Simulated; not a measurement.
# Bromine, solid Br2 (Cmce) under LDA: how the plane-wave cutoff moves the result, part 2 of 2

How high must the plane-wave cutoff be for energy and pressure to settle? The geometry was relaxed under LDA beforehand and stays fixed; 8 values are run, from 150 to 800 eV. Wanted are the values from which on the energy stays within 10 and 1 meV/atom, and the pressure within 0.5 GPa, of the last run. Within the series other settings stay. Spin polarisation is left out.

DFT LDA, plane waves with PAW, scalar-relativistic. The steps go on from the part before.

**6. Cutoff 300 eV**

The run at 300 eV.

Input file input.yaml:

```yaml
crystal:
  lattice:
    - [3.3280929616, -1.9517224565, 0.0]
    - [3.3280929616, 1.9517224565, 0.0]
    - [0.0, 0.0, 8.4732333614]
  atoms:
    - { symbol: Br, position: [0.8406697304, 0.1593302696, 0.1209213125] }
    - { symbol: Br, position: [0.6593302696, 0.3406697304, 0.6209213125] }
    - { symbol: Br, position: [0.1593302696, 0.8406697304, 0.8790786875] }
    - { symbol: Br, position: [0.3406697304, 0.6593302696, 0.3790786875] }
hamiltonian:
  xc: lda
  pseudopotentials:
    kind: paw
    paw:
      Br: "pseudopotentials/Br.paw"
basis:
  ecutwfc: 300
  fft_grid_basis: typed
kpoints:
  mp_grid: { grid: [9, 9, 4], shift: [0, 0, 0] }
magnetization:
  spin_polarized: false
scf:
  occupations: { method: fermi_dirac, width: 0.05 }
  lower_state_search: "off"
output:
  stress: true
```

Launch:

```console
dft run input.yaml --threads 2 --pin off --max-ram 5120MiB --backend cpu --events-out ev --progress --plain --runs-dir out
```

Log, cut to the lines that bear on the results:

```text
Warning: basis.ecutwfc = 300 eV is below the records' recommended 420 eV, and the density's cutoff is lower with it unless basis.ecutrho_ratio is high enough to keep the records' density cutoff: compare with a run at a higher cutoff
Warning: <dir> the record states the generating functional pbe (its physics header spells it `PBE`), which answers neither for hamiltonian.xc's functional nor for the lda family's — results may be inconsistent (PPs are generated against a specific XC)
Warning: RAYON_NUM_THREADS=2 ignored (pool sized by the plan → 2); use --threads N
[...]
Pseudopotentials: kind: paw
Pseudopotential: Br, paw, valence charge 7, recommended cutoff 420 eV (normal), <dir>
Functional definition: SPW92
[...]
Crystal: 4 atoms, lattice volume = 110.076 Å³
Basis set: ecut = 300 eV, 1311 PW (Γ)
Bands: 18, of which v1, the nominal top of the filled ones, is band 14 counted from 1 (13 counted from 0)
Symmetry: 8 space group operations
Space group: Cmce (ITA 64), of the structure as read, at distance tolerance 4.8e-5 Å
k-points: 75 of 324
[...]
SCF iter   1: F=—  HF=-10775.252850 eV  |F-HF|=—  |Δ(HF+E_count)|=         —  Δρ=4.36e-3  dr2=1.13e-2  ethr=1.77e-3  ⟨swp⟩=6.4  Hψ=7621  notcnv=0
[...]
SCF iter   6: F=-10775.252052 eV  HF=-10775.252052 eV  |F-HF|=1.03e-9  |Δ(HF+E_count)|=   4.37e-8  Δρ=2.99e-6  dr2=1.27e-8  ethr=3.57e-10  ⟨swp⟩=5.1  Hψ=5791  notcnv=0
[...]
SCF converged after 6 iterations
Free energy (F): -10775.252052 eV
[...]
E sigma→0 (E₀):  -10775.252051 eV
Entropy (-TS):   -0.000002 eV (-0.001 meV/atom)
Fermi energy:    4.106068 eV
[...]
--- Stress (GPa, compression-positive) ---
        0.020633       0.000000       0.000000
        0.000000       0.037672       0.000000
        0.000000       0.000000      -0.161243
  P = ⅓ Tr σ = -0.0343 GPa (-0.343 kbar)
```

Run time: 1.7 s. Hardware: 2 threads of Arm Neoverse V2, shared host; peak memory 0.33 GiB.

**7. Cutoff 350 eV**

The run at 350 eV.

Edit input.yaml of step 6 so:

```diff
@@ -17,3 +17,3 @@
 basis:
-  ecutwfc: 300
+  ecutwfc: 350
   fft_grid_basis: typed
```

Launch:

```console
dft run input.yaml --threads 2 --pin off --max-ram 5120MiB --backend cpu --events-out ev --progress --plain --runs-dir out
```

Log, cut to the lines that bear on the results:

```text
Warning: basis.ecutwfc = 350 eV is below the records' recommended 420 eV, and the density's cutoff is lower with it unless basis.ecutrho_ratio is high enough to keep the records' density cutoff: compare with a run at a higher cutoff
Warning: <dir> the record states the generating functional pbe (its physics header spells it `PBE`), which answers neither for hamiltonian.xc's functional nor for the lda family's — results may be inconsistent (PPs are generated against a specific XC)
Warning: RAYON_NUM_THREADS=2 ignored (pool sized by the plan → 2); use --threads N
[...]
Pseudopotentials: kind: paw
Pseudopotential: Br, paw, valence charge 7, recommended cutoff 420 eV (normal), <dir>
Functional definition: SPW92
[...]
Crystal: 4 atoms, lattice volume = 110.076 Å³
Basis set: ecut = 350 eV, 1623 PW (Γ)
Bands: 18, of which v1, the nominal top of the filled ones, is band 14 counted from 1 (13 counted from 0)
Symmetry: 8 space group operations
Space group: Cmce (ITA 64), of the structure as read, at distance tolerance 4.8e-5 Å
k-points: 75 of 324
[...]
SCF iter   1: F=—  HF=-10775.360002 eV  |F-HF|=—  |Δ(HF+E_count)|=         —  Δρ=4.63e-3  dr2=1.24e-2  ethr=1.77e-3  ⟨swp⟩=6.4  Hψ=7747  notcnv=0
[...]
SCF iter   6: F=-10775.358463 eV  HF=-10775.358463 eV  |F-HF|=4.00e-11  |Δ(HF+E_count)|=   5.35e-8  Δρ=3.25e-6  dr2=1.61e-8  ethr=3.57e-10  ⟨swp⟩=5.4  Hψ=5881  notcnv=0
[...]
SCF converged after 6 iterations
Free energy (F): -10775.358463 eV
[...]
E sigma→0 (E₀):  -10775.358462 eV
Entropy (-TS):   -0.000002 eV (-0.001 meV/atom)
Fermi energy:    4.107058 eV
[...]
--- Stress (GPa, compression-positive) ---
        0.020844       0.000000       0.000000
        0.000000       0.037415       0.000000
        0.000000       0.000000      -0.163207
  P = ⅓ Tr σ = -0.0350 GPa (-0.350 kbar)
```

Run time: 2.2 s. Hardware: 2 threads of Arm Neoverse V2, shared host; peak memory 0.35 GiB.

**8. Cutoff 500 eV**

The run at 500 eV.

Edit input.yaml of step 7 so:

```diff
@@ -17,3 +17,3 @@
 basis:
-  ecutwfc: 350
+  ecutwfc: 500
   fft_grid_basis: typed
```

Launch:

```console
dft run input.yaml --threads 2 --pin off --max-ram 5120MiB --backend cpu --events-out ev --progress --plain --runs-dir out
```

Log, cut to the lines that bear on the results:

```text
Warning: <dir> the record states the generating functional pbe (its physics header spells it `PBE`), which answers neither for hamiltonian.xc's functional nor for the lda family's — results may be inconsistent (PPs are generated against a specific XC)
Warning: RAYON_NUM_THREADS=2 ignored (pool sized by the plan → 2); use --threads N
[...]
Pseudopotentials: kind: paw
Pseudopotential: Br, paw, valence charge 7, recommended cutoff 420 eV (normal), <dir>
Functional definition: SPW92
[...]
Crystal: 4 atoms, lattice volume = 110.076 Å³
Basis set: ecut = 500 eV, 2757 PW (Γ)
Bands: 18, of which v1, the nominal top of the filled ones, is band 14 counted from 1 (13 counted from 0)
Symmetry: 8 space group operations
Space group: Cmce (ITA 64), of the structure as read, at distance tolerance 4.8e-5 Å
k-points: 75 of 324
[...]
SCF iter   1: F=—  HF=-10775.375616 eV  |F-HF|=—  |Δ(HF+E_count)|=         —  Δρ=4.78e-3  dr2=1.24e-2  ethr=1.77e-3  ⟨swp⟩=6.4  Hψ=7842  notcnv=0
[...]
SCF iter   6: F=-10775.374221 eV  HF=-10775.374221 eV  |F-HF|=5.28e-10  |Δ(HF+E_count)|=   5.12e-8  Δρ=3.33e-6  dr2=1.70e-8  ethr=3.57e-10  ⟨swp⟩=5.5  Hψ=5900  notcnv=0
[...]
SCF converged after 6 iterations
Free energy (F): -10775.374221 eV
[...]
E sigma→0 (E₀):  -10775.374220 eV
Entropy (-TS):   -0.000002 eV (-0.001 meV/atom)
Fermi energy:    4.106599 eV
[...]
--- Stress (GPa, compression-positive) ---
        0.019974       0.000000       0.000000
        0.000000       0.029535       0.000000
        0.000000       0.000000      -0.178852
  P = ⅓ Tr σ = -0.0431 GPa (-0.431 kbar)
```

Wall time 3.7 s (2 threads of Arm Neoverse V2, shared host); peak memory 0.42 GiB.

**9. Cutoff 600 eV**

The run at 600 eV.

Edit input.yaml of step 8 so:

```diff
@@ -17,3 +17,3 @@
 basis:
-  ecutwfc: 500
+  ecutwfc: 600
   fft_grid_basis: typed
```

Launch:

```console
dft run input.yaml --threads 2 --pin off --max-ram 5120MiB --backend cpu --events-out ev --progress --plain --runs-dir out
```

Log, cut to the lines that bear on the results:

```text
Warning: <dir> the record states the generating functional pbe (its physics header spells it `PBE`), which answers neither for hamiltonian.xc's functional nor for the lda family's — results may be inconsistent (PPs are generated against a specific XC)
Warning: RAYON_NUM_THREADS=2 ignored (pool sized by the plan → 2); use --threads N
[...]
Pseudopotentials: kind: paw
Pseudopotential: Br, paw, valence charge 7, recommended cutoff 420 eV (normal), <dir>
Functional definition: SPW92
[...]
Crystal: 4 atoms, lattice volume = 110.076 Å³
Basis set: ecut = 600 eV, 3691 PW (Γ)
Bands: 18, of which v1, the nominal top of the filled ones, is band 14 counted from 1 (13 counted from 0)
Symmetry: 8 space group operations
Space group: Cmce (ITA 64), of the structure as read, at distance tolerance 4.8e-5 Å
k-points: 75 of 324
[...]
SCF iter   1: F=—  HF=-10775.377002 eV  |F-HF|=—  |Δ(HF+E_count)|=         —  Δρ=4.81e-3  dr2=1.25e-2  ethr=1.77e-3  ⟨swp⟩=6.4  Hψ=7898  notcnv=0
[...]
SCF iter   6: F=-10775.375587 eV  HF=-10775.375587 eV  |F-HF|=2.86e-10  |Δ(HF+E_count)|=   6.91e-8  Δρ=3.36e-6  dr2=1.49e-8  ethr=3.57e-10  ⟨swp⟩=5.4  Hψ=5888  notcnv=0
[...]
SCF converged after 6 iterations
Free energy (F): -10775.375587 eV
[...]
E sigma→0 (E₀):  -10775.375586 eV
Entropy (-TS):   -0.000002 eV (-0.001 meV/atom)
Fermi energy:    4.106543 eV
[...]
--- Stress (GPa, compression-positive) ---
        0.019953       0.000000       0.000000
        0.000000       0.028735       0.000000
        0.000000       0.000000      -0.180427
  P = ⅓ Tr σ = -0.0439 GPa (-0.439 kbar)
```

Run time: 4.2 s. Hardware: 2 threads of Arm Neoverse V2, shared host; peak memory 0.48 GiB.

**10. Cutoff 800 eV**

The run at 800 eV.

Edit input.yaml of step 9 so:

```diff
@@ -17,3 +17,3 @@
 basis:
-  ecutwfc: 600
+  ecutwfc: 800
   fft_grid_basis: typed
```

Launch:

```console
dft run input.yaml --threads 2 --pin off --max-ram 5120MiB --backend cpu --events-out ev --progress --plain --runs-dir out
```

Log, cut to the lines that bear on the results:

```text
Warning: <dir> the record states the generating functional pbe (its physics header spells it `PBE`), which answers neither for hamiltonian.xc's functional nor for the lda family's — results may be inconsistent (PPs are generated against a specific XC)
Warning: RAYON_NUM_THREADS=2 ignored (pool sized by the plan → 2); use --threads N
[...]
Pseudopotentials: kind: paw
Pseudopotential: Br, paw, valence charge 7, recommended cutoff 420 eV (normal), <dir>
Functional definition: SPW92
[...]
Crystal: 4 atoms, lattice volume = 110.076 Å³
Basis set: ecut = 800 eV, 5657 PW (Γ)
Bands: 18, of which v1, the nominal top of the filled ones, is band 14 counted from 1 (13 counted from 0)
Symmetry: 8 space group operations
Space group: Cmce (ITA 64), of the structure as read, at distance tolerance 4.8e-5 Å
k-points: 75 of 324
[...]
SCF iter   1: F=—  HF=-10775.377521 eV  |F-HF|=—  |Δ(HF+E_count)|=         —  Δρ=4.81e-3  dr2=1.24e-2  ethr=1.77e-3  ⟨swp⟩=6.4  Hψ=7906  notcnv=0
[...]
SCF iter   6: F=-10775.376212 eV  HF=-10775.376212 eV  |F-HF|=2.20e-10  |Δ(HF+E_count)|=   5.71e-8  Δρ=3.29e-6  dr2=1.56e-8  ethr=3.57e-10  ⟨swp⟩=5.4  Hψ=5885  notcnv=0
[...]
SCF converged after 6 iterations
Free energy (F): -10775.376212 eV
[...]
E sigma→0 (E₀):  -10775.376211 eV
Entropy (-TS):   -0.000002 eV (-0.001 meV/atom)
Fermi energy:    4.106499 eV
[...]
--- Stress (GPa, compression-positive) ---
        0.019854       0.000000       0.000000
        0.000000       0.027850       0.000000
        0.000000       0.000000      -0.182099
  P = ⅓ Tr σ = -0.0448 GPa (-0.448 kbar)
```

Run time: 5.9 s. Hardware: 2 threads of Arm Neoverse V2, shared host; peak memory 0.59 GiB.

**11. All values side by side**

Differences are taken from the run at 800 eV.

| cutoff (eV) | plane waves at Γ | E(σ → 0) (meV/atom) | P (GPa) | SCF cycles | CPU time |
| --- | --- | --- | --- | --- | --- |
| 150 | 461 | 3532.94 | -0.46 | 6 | 1.4 s |
| 200 | 733 | 1010.91 | -0.01 | 6 | 1.9 s |
| 250 | 957 | 212.29 | -0.05 | 6 | 2.9 s |
| 300 | 1311 | 31.04 | -0.03 | 6 | 3.2 s |
| 350 | 1623 | 4.44 | -0.03 | 6 | 4.3 s |
| 500 | 2757 | 0.50 | -0.04 | 6 | 7.3 s |
| 600 | 3691 | 0.16 | -0.04 | 6 | 8.2 s |
| 800 | 5657 | 0.00 | -0.04 | 6 | 12 s |

**12. Outcome**

The summary covers parts 1 to 2.

| quantity | value |
| --- | --- |
| E(σ → 0) stays within 10 meV/atom of 800 eV | from 350 eV on |
| E(σ → 0) stays within 1 meV/atom | from 500 eV on |
| pressure stays within 0.5 GPa | from 150 eV on |
| pressure at 800 eV | -0.04 GPa |
| CPU time, dearest over cheapest | 8.4 |
| run at the usual settings (mesh 9×9×4 against the series' 9×9×4, 420 eV) | +1.8 meV/atom from 800 eV, -0.04 GPa |

What this shows: At 150 eV the energy differs by +3533 meV/atom and the pressure by -0.4 GPa. Each step up in cutoff lowers the energy. 1 meV/atom is reached at 500 eV; energy differences often converge earlier, as errors cancel. The cell taken over is 14 % smaller than the measured one (31.89 Å³/atom, COD), which weighs on all values here.
